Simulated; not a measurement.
We consider Li3Bi (Fm-3m, No. 225; cell taken from a computed entry), described by r²SCAN (plane waves, PAW).

Numerical settings: plane-wave cutoff 500 eV, 14×14×14 k mesh, Fermi–Dirac smearing 0.1 eV, scalar-relativistic PAW data made under PBE.

Computed at the level's own relaxed cell.

Problem. Predict the volume per atom, equilibrium lattice constant a and band gap.

Solution. 
* **volume per atom**: 18.81 Å³/atom
* **equilibrium lattice constant a**: 6.702 Å
* **band gap**: 0.76 eV (on the SCF k mesh)

Note: the relaxation could not lower the start's symmetry, so the cell can be a saddle point above a distorted one.

Spin–orbit coupling is not included; with these elements it can move the gap by several tenths of an eV or more.

Computed values are for the static lattice.
